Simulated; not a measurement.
# What it costs to change the join: tetragonal MoSi2 (1 1 0) on silicon (0 0 1)

Periodic stacks without vacuum, tetragonal MoSi2 (1 1 0) on silicon (0 0 1); both interfaces of a cell carry the change. As cut, the substrate ends in Si and Si planes and the film in MoSi and MoSi planes. All cells share the in-plane lattice within 0.1 %; atoms, period and the film's lateral shift were relaxed first with the CHGNet potential, then at PBE, once from one start each, so registries can end apart. The unchanged cell is such a single relaxation too: if a lower arrangement of it exists, the changes cost more than shown. Left out: 3 cells whose period moved by more than 2.5 % (with added atoms, fell by over 1 % or rose by over 10 %) or whose in-plane lattice differs.

Plane-wave PAW runs of the program, PBE at 420 eV, without spin–orbit coupling or a Hubbard term. The stacks are run without spin polarisation. The cells are models built for this series, cut from the relaxed bulk crystals, not measured interface structures.

```tsv
cell	atoms gained or lost	period at the end (Å)	total energy (eV)	energy per atom added, swapped in or removed (eV)
unchanged	–	26.01	-170343.034	–
3 Al on substrate sites at each interface	+6 Al, −6 Si	26.26	-169751.583	+0.27
3 As on substrate sites at each interface	+6 As, −6 Si	26.29	-195665.327	-0.06
3 Ga on substrate sites at each interface	+6 Ga, −6 Si	26.22	-189225.493	+0.13
3 P on substrate sites at each interface	+6 P, −6 Si	26.00	-171064.015	-0.30
3 Sb on substrate sites at each interface	+6 Sb, −6 Si	26.60	-205433.335	+0.30
3 Se added at each interface	+6 Se	27.10	-203153.701	?
6 P on substrate sites at each interface	+12 P, −12 Si	25.71	-171784.772	-0.28
```

References, each relaxed at the same level, per atom: Al from fcc Al, -537.505 eV; As from rhombohedral As, -4856.136 eV; Ga from alpha gallium, -3783.021 eV; P from black phosphorus, -755.674 eV; Sb from rhombohedral Sb, -6484.489 eV; Se from trigonal Se, -5469.079 eV; Si from silicon, -635.810 eV.

**Question.** Work out the missing value, for «3 Se added at each interface», and say where it stands among the rows.

**Answer.** [-203153.701 − (-170343.034) − 6 × (-5469.079)] / 6 = +0.63 eV, number 7 of 7 from the lowest. A positive value means that the change costs energy against the references at 0 K, at PBE.
